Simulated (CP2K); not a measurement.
# B3LYP/6-31G(d) (spherical functions) run of [SiH3]− (SMILES [SiH3-])

What is the vertical singlet–triplet gap of [SiH3]− at B3LYP/6-31G* (spherical functions)? 

Program for the calculation: CP2K 2026.2.

5 further runs of the same task are left out: 1 that didn't finish, 4 set aside as unsound or not needed.

## 1. The structure to begin with

The species is [SiH3]− (4 atoms), meant as a singlet with charge -1. As SMILES, `[SiH3-]`. The coordinates come from a PBE0-D4/def2-TZVPD relaxation.

Bond lengths: Si1–H2 1.546 Å, Si1–H3 1.546 Å, Si1–H4 1.546 Å. Angles: H2–Si1–H3 94.1°, H2–Si1–H4 94.1°, H3–Si1–H4 94.1°.

## 2. A single-point energy at B3LYP/6-31G(d) (spherical functions)

Input file qs.inp:

```
&FORCE_EVAL
   METHOD Quickstep
   &DFT
      BASIS_SET_FILE_NAME ./6_31gs.basis
      POTENTIAL_FILE_NAME POTENTIAL
      CHARGE -1
      &QS
         METHOD GAPW
         EPS_DEFAULT 1.0E-10
      &END
      ! plane-wave cutoff in Ry
      &MGRID
         CUTOFF 280
         REL_CUTOFF 50
         NGRIDS 4
      &END
      ! isolated system
      &POISSON
         PERIODIC NONE
         POISSON_SOLVER WAVELET
      &END
      ! SCF settings
      &SCF
         SCF_GUESS ATOMIC
         EPS_SCF 1.0E-07
         MAX_SCF 100
         ADDED_MOS 10
         &DIAGONALIZATION
            ALGORITHM STANDARD
         &END
         &MIXING
            METHOD DIRECT_P_MIXING
            ALPHA 0.4
         &END
      &END
      ! functional
      &XC
         &XC_FUNCTIONAL
            &HYB_GGA_XC_B3LYP
            &END
         &END
         ! exact exchange
         &HF
            FRACTION 0.2
            &SCREENING
               EPS_SCHWARZ 1.0E-10
            &END
            &MEMORY
               MAX_MEMORY 1050
            &END
         &END
      &END
      ! extra output
      &PRINT
         &MOMENTS
            PERIODIC F
            REFERENCE COM
            MAX_MOMENT 1
         &END
         &MO ON
            ENERGIES T
            OCCUPATION_NUMBERS T
            NDIGITS 6
            &EACH
               QS_SCF 0
            &END
            ADD_LAST NUMERIC
         &END
         &LOWDIN ON
         &END
         &HIRSHFELD OFF
         &END
      &END
   &END
   ! atoms, cell and kinds
   &SUBSYS
      &CELL
         ABC 12 12 12
         PERIODIC NONE
      &END
      &COORD
         Si     0.539700    -0.050700    -0.300900
         H      0.426600     0.622300     1.085900
         H     -0.298500    -1.283700     0.106800
         H     -0.667800     0.712200    -0.891800
      &END
      &TOPOLOGY
         &CENTER_COORDINATES
         &END
      &END
      &KIND Si
         BASIS_SET 6-31Gs
         POTENTIAL ALL
         LEBEDEV_GRID 194
         RADIAL_GRID 100
      &END
      &KIND H
         BASIS_SET 6-31Gs
         POTENTIAL ALL
         LEBEDEV_GRID 194
         RADIAL_GRID 100
      &END
   &END
&END
&GLOBAL
   PROJECT_NAME qs
   RUN_TYPE ENERGY
   PRINT_LEVEL MEDIUM
&END
```

Started as:

```
$ OMP_NUM_THREADS=1 cp2k.psmp -i qs.inp > qs.out 2>&1
```

The program printed, shortened:

```text
CP2K| version string:                                       CP2K version 2026.2
[...]
 GLOBAL| Method name                                                        CP2K
[...]
 GLOBAL| Run type                                                         ENERGY
[...]
 DFT| Spin restricted Kohn-Sham (RKS) calculation                            RKS
 DFT| Multiplicity                                                             1
[...]
 DFT| Charge                                                                  -1
[...]
 FUNCTIONAL| HYB_GGA_XC_B3LYP:
[...]
 QS| Method:                                                                GAPW
[...]
 QS| Density cutoff [a.u.]:                                                140.0
[...]
 QS| Relative density cutoff [a.u.]:                                        25.0
[...]
                             - Atoms:                                          4
[...]
                             - Spherical basis functions:                     24
[...]
 Number of electrons:                                                         18
[...]
     1 P_Mix/Diag. 0.40E+00    4.1     0.88695999      -300.5201634494 -3.01E+02
[...]
    13 DIIS/Diag.  0.71E-08    3.0     0.00000001      -291.2701625608  3.98E-13
  *** SCF run converged in    13 steps ***
[...]
  Overlap energy of the core charge distribution:               0.00000002170383
  Self energy of the core charge distribution:               -129.89182912133572
  Core Hamiltonian energy:                                   -160.34067262830325
  Hartree energy:                                              36.07624735359911
  Exchange-correlation energy:                                 -5.65490630219407
  Hartree-Fock Exchange energy:                                -4.30631370069714
[...]
                     Mulliken Population Analysis
 #  Atom  Element  Kind  Atomic population                           Net charge
       1     Si       1         14.539389                             -0.539389
       2     H        2          1.153523                             -0.153523
       3     H        2          1.153534                             -0.153534
       4     H        2          1.153554                             -0.153554
 # Total charge                             18.000000                 -1.000000
[...]
  Dipole moment [Debye]
    X= -0.3198749E+00 Y=  0.3006503E-01 Z=  0.1787058E+00  Total=      0.3676406
 ENERGY| Total FORCE_EVAL ( QS ) energy [hartree]           -291.270162560783319
[...]
```

Run time: 42 s. Hardware: 1 thread of Intel Xeon 6975P-C (Granite Rapids), shared host; peak memory 0.9 GiB.

## 3. The triplet

Input file job.inp:

```
&GLOBAL
  PROJECT job
  RUN_TYPE ENERGY
  PRINT_LEVEL MEDIUM
&END

&FORCE_EVAL
  METHOD QUICKSTEP
  &DFT
    BASIS_SET_FILE_NAME ./6_31gs.basis
    POTENTIAL_FILE_NAME POTENTIAL
    CHARGE -1
    MULTIPLICITY 3
    UNRESTRICTED_KOHN_SHAM T
    &QS
      METHOD GAPW
      EPS_DEFAULT 1.0E-10
    &END
    ! real-space grids
    &MGRID
      CUTOFF 280
      REL_CUTOFF 50
      NGRIDS 4
    &END
    ! cluster boundary conditions
    &POISSON
      PERIODIC NONE
      POISSON_SOLVER WAVELET
    &END
    ! self-consistent field
    &SCF
      SCF_GUESS ATOMIC
      EPS_SCF 1.0E-06
      MAX_SCF 50
      &OT ON
        MINIMIZER DIIS
        PRECONDITIONER FULL_ALL
      &END
      &OUTER_SCF
        EPS_SCF 1.0E-06
        MAX_SCF 8
      &END
    &END
    ! functional
    &XC
      &XC_FUNCTIONAL
        &HYB_GGA_XC_B3LYP
        &END
      &END
      ! exact exchange
      &HF
        FRACTION 0.2
        &SCREENING
          EPS_SCHWARZ 1.0E-10
          SCREEN_ON_INITIAL_P F
        &END
        &INTERACTION_POTENTIAL
          POTENTIAL_TYPE COULOMB
        &END
        &MEMORY
          MAX_MEMORY 1050
        &END
      &END
    &END
    ! extra output
    &PRINT
      &MOMENTS
        PERIODIC F
        REFERENCE COM
        MAX_MOMENT 1
      &END
      &MO_CUBES
        NLUMO 1
        NHOMO -1
        WRITE_CUBE F
      &END
      &LOWDIN ON
      &END
      &HIRSHFELD OFF
      &END
    &END
  &END
  &SUBSYS
    &CELL
      ABC [angstrom] 12 12 12
      PERIODIC NONE
    &END
    &COORD
      Si     6.603750     6.235050     5.602050
      H      6.490650     6.908050     6.988850
      H      5.765550     5.002050     6.009750
      H      5.396250     6.997950     5.011150
    &END
    &KIND Si
      BASIS_SET 6-31Gs
      POTENTIAL ALL
      LEBEDEV_GRID 194
      RADIAL_GRID 100
    &END
    &KIND H
      BASIS_SET 6-31Gs
      POTENTIAL ALL
      LEBEDEV_GRID 194
      RADIAL_GRID 100
    &END
  &END
&END
```

Started as:

```
$ OMP_NUM_THREADS=1 cp2k.psmp -i job.inp > job.out 2>&1
```

The program printed, shortened:

```text
CP2K| version string:                                       CP2K version 2026.2
[...]
 GLOBAL| Method name                                                        CP2K
[...]
 GLOBAL| Run type                                                         ENERGY
[...]
 DFT| Spin unrestricted (spin-polarized) Kohn-Sham calculation               UKS
 DFT| Multiplicity                                                             3
[...]
 DFT| Charge                                                                  -1
[...]
 FUNCTIONAL| HYB_GGA_XC_B3LYP:
[...]
 QS| Method:                                                                GAPW
[...]
 QS| Density cutoff [a.u.]:                                                140.0
[...]
 QS| Relative density cutoff [a.u.]:                                        25.0
[...]
                             - Atoms:                                          4
[...]
                             - Spherical basis functions:                     24
[...]
 Number of electrons:                                                         10
[...]
     1 OT DIIS     0.15E+00    6.2     0.24498546      -284.4909680364 -2.84E+02
[...]
    14 OT DIIS     0.15E+00    5.1     0.00000030      -291.1109364900 -1.75E-10
  *** SCF run converged in    14 steps ***
[...]
  Overlap energy of the core charge distribution:               0.00000002170383
  Self energy of the core charge distribution:               -129.89182912133572
  Core Hamiltonian energy:                                   -160.22254966507532
  Hartree energy:                                              36.17116159177567
  Exchange-correlation energy:                                 -5.64665359732128
  Hartree-Fock Exchange energy:                                -4.30713293861597
[...]
                     Mulliken Population Analysis
 #  Atom  Element  Kind  Atomic population (alpha,beta) Net charge  Spin moment
       1     Si       1         8.108548     6.449996    -0.558544     1.658552
       2     H        2         0.672725     0.494010    -0.166735     0.178715
       3     H        2         0.545221     0.562437    -0.107658    -0.017216
       4     H        2         0.673506     0.493557    -0.167063     0.179949
 # Total charge and spin       10.000000     8.000000    -1.000000     2.000000
[...]
 HOMO - LUMO gap [eV] :    4.360493
 ENERGY| Total FORCE_EVAL ( QS ) energy [hartree]           -291.110936489979053
[...]
```

It took 5.3 min on 1 thread of Intel Xeon 6975P-C (Granite Rapids), shared host; peak memory 1.1 GiB.

## 4. Summary of results

Level: B3LYP/6-31G* (spherical functions).

```
                                                      quantity          value
                                         singlet: total energy  -291.27016 Eh
                                          singlet: HOMO energy        0.94 eV
                                          singlet: LUMO energy        7.10 eV
singlet: HOMO–LUMO gap (to an unbound level, set by the basis)        6.16 eV
                                         triplet: total energy  -291.11094 Eh
                   triplet: HOMO energy (highest over α and β)        4.95 eV
                                                 triplet: ⟨S²⟩          2.003
              vertical energy of the triplet above the singlet       4.333 eV
```

What this shows: At this shape the triplet lies 4.33 eV (100 kcal/mol) above the singlet. For an anion a state so high probably lies above electron detachment. The HOMO (singlet) lies at positive energy, 0.94 eV; only total energies tell whether the electron is bound. The HOMO (triplet) lies at positive energy, 4.95 eV; only total energies tell whether the electron is bound.
